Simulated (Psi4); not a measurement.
# U-wB97X-D/pcseg-2 (sweep point 10) run of NH2 (SMILES [NH2])

Aim: the vertical ionisation energy of NH2 at U-wB97X-D/pcseg-2 (sweep point 10), from 2 runs. 

Program for the calculation: Psi4 1.11.

### Step 1. The structure to begin with

NH2 has 3 atoms, charge 0, and is taken as a doublet. SMILES: `[NH2]`. The shape is that of a GFN2-xTB optimisation.

Bond lengths: N1–H2 1.014 Å, N1–H3 1.014 Å. Angles: H2–N1–H3 110.0°.

### Step 2. A single-point energy at U-wB97X-D/pcseg-2 (sweep point 10)

The input, calc.inp:

```
memory 1600 MB

molecule {
  0 2
  N      0.307180    -0.182210     0.151440
  H      0.155580     0.820260     0.174790
  H     -0.462760    -0.638040    -0.326220
  symmetry c1
}

set basis pcseg-2
set reference uks
set puream true
set scf_type pk
set dft_radial_points 99
set dft_spherical_points 590
set maxiter 150

e, wfn = energy('wb97x-d', return_wfn=True)
print_variables()
```

Run with:

```console
$ psi4 -n 1 calc.inp calc.out
```

calc.out:

```text
[...]
  Running in c1 symmetry.
[...]
  Nuclear repulsion =    7.623248640330202
[...]
  Multiplicity = 2
[...]
  Nalpha       = 5
  Nbeta        = 4
[...]
    Number of basis functions: 58
[...]
   @UKS iter   1:   -55.79944500653424   -5.11156e-01   7.47802e-03 ADIIS/DIIS
[...]
   @UKS iter   7:   -55.88153910354639   -1.50488e-07   9.00241e-07 DIIS
[...]
   @S^2 Observed:                7.535078132E-01
[...]
    Orbital Energies [Eh]
    ---------------------
    Alpha Occupied:
       1A    -14.459070     2A     -0.956969     3A     -0.578932
       4A     -0.408932     5A     -0.403910
    Alpha Virtual:
       6A      0.085797     7A      0.140160     8A      0.336685
       9A      0.343519    10A      0.357748    11A      0.389034
      12A      0.473919    13A      0.489681    14A      0.789649
      15A      0.795891    16A      0.916558    17A      1.070883
      18A      1.170011    19A      1.186726    20A      1.354136
      21A      1.486276    22A      1.539408    23A      1.636287
      24A      1.716593    25A      1.908914    26A      1.923651
[...]
  @UKS Final Energy:   -55.88153910354639
   => Energetics <=
    Nuclear Repulsion Energy =              7.6232486403302024
    One-Electron Energy =                 -90.3870162422201417
    Two-Electron Energy =                  32.0910166301581654
    DFT Exchange-Correlation Energy =      -5.2087422596827331
    Empirical Dispersion Energy =          -0.0000458721318878
    VV10 Nonlocal Energy =                  0.0000000000000000
    Total Energy =                        -55.8815391035463946
[...]
 Multipole Moments:
 ------------------------------------------------------------------------------------
     Multipole            Electronic (a.u.)      Nuclear  (a.u.)        Total (a.u.)
 ------------------------------------------------------------------------------------
 L = 1.  Multiply by 2.5417464519 to convert [e a0] to [Debye]
 Dipole X            :          0.1852345           -0.8411302           -0.6558957
 Dipole Y            :         -0.0990307            0.4500467            0.3510161
 Dipole Z            :          0.0000000            0.0000000            0.0000000
 Magnitude           :                                                    0.7439163
[...]
```

It took 5.7 s on 1 thread of Intel Xeon 6975P-C (Granite Rapids), shared host; peak memory 0.53 GiB.

### Step 3. The singlet cation, same level

The input, job.inp:

```
memory 1600 MB

molecule {
  1 1
  N      0.307180    -0.182210     0.151440
  H      0.155580     0.820260     0.174790
  H     -0.462760    -0.638040    -0.326220
  symmetry c1
}

set globals {
  basis pcseg-2
  puream true
  scf_type pk
  dft_radial_points 99
  dft_spherical_points 590
}

e = energy("wb97x-d")
print_variables()
```

Run with:

```console
$ psi4 -n 1 job.inp job.out
```

job.out:

```text
[...]
  Running in c1 symmetry.
[...]
  Nuclear repulsion =    7.623248640330202
[...]
  Multiplicity = 1
[...]
  Nalpha       = 4
  Nbeta        = 4
[...]
    Number of basis functions: 58
[...]
   @RKS iter   1:   -55.40061594048701   -1.12327e-01   2.59841e-03 DIIS/ADIIS
[...]
   @RKS iter   6:   -55.41715257510391   -2.62896e-08   7.08609e-07 DIIS
[...]
    Orbital Energies [Eh]
    ---------------------
    Doubly Occupied:
       1A    -14.982241     2A     -1.375719     3A     -1.002098
       4A     -0.830603
[...]
  @RKS Final Energy:   -55.41715257510391
   => Energetics <=
    Nuclear Repulsion Energy =              7.6232486403302024
    One-Electron Energy =                 -86.2783727316265470
    Two-Electron Energy =                  28.2479602090740336
    DFT Exchange-Correlation Energy =      -5.0099428207497239
    Empirical Dispersion Energy =          -0.0000458721318878
    VV10 Nonlocal Energy =                  0.0000000000000000
    Total Energy =                        -55.4171525751039127
[...]
 Multipole Moments:
 ------------------------------------------------------------------------------------
     Multipole            Electronic (a.u.)      Nuclear  (a.u.)        Total (a.u.)
 ------------------------------------------------------------------------------------
 L = 1.  Multiply by 2.5417464519 to convert [e a0] to [Debye]
 Dipole X            :          0.0859567           -0.8411302           -0.7551735
 Dipole Y            :         -0.0459807            0.4500467            0.4040660
 Dipole Z            :          0.0000000            0.0000000            0.0000000
 Magnitude           :                                                    0.8564790
[...]
```

It took 4.2 s on 1 thread of Intel Xeon 6975P-C (Granite Rapids), shared host; peak memory 0.53 GiB.

### Step 4. Summary of results

At U-wB97X-D/pcseg-2 (sweep point 10):

| quantity | value |
| --- | --- |
| doublet NH2: total energy | -55.88154 Eh |
| doublet NH2: dipole moment | 1.89 D |
| doublet NH2: HOMO energy (highest over α and β) | -10.39 eV |
| doublet NH2: LUMO energy (lowest over α and β) | -0.95 eV |
| doublet NH2: dispersion energy | -0.12 kJ/mol |
| doublet NH2: ⟨S²⟩ | 0.754 |
| singlet cation: total energy | -55.41715 Eh |
| singlet cation: HOMO energy | -22.60 eV |
| singlet cation: LUMO energy | -14.10 eV |
| singlet cation: HOMO–LUMO gap | 8.50 eV |
| singlet cation: dispersion energy | -0.12 kJ/mol |
| vertical ionisation energy (to the singlet cation) | 12.637 eV |

**Reading.** The vertical ionisation energy comes to 12.64 eV (1219 kJ/mol). Only the singlet of the ionised species was computed; a triplet could lie lower.
